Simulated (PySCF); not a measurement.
Level of theory: PBE-D3(BJ)/def2-TZVP // B3LYP-D3(BJ)/def2-TZVP in PySCF. Isolated molecules, 0 K electronic values unless said otherwise. One relaxed conformer stands for a flexible species; it need not be the lowest. 

Reference species (SMILES): `C1[C@H]2C[C@@H]12` (neutral, multiplicity 1).

```yaml
HOMO–LUMO gap: 6.77 eV
HOMO: -5.81 eV
```

Changed species: `C=CC=C` (C–C–C–C torsion 180°).

Task: Predict the effect on the HOMO–LUMO gap and HOMO.

Result: the HOMO–LUMO gap decreases by 2.75 eV, to 4.02 eV; the HOMO falls by 0.03 eV, to -5.84 eV.
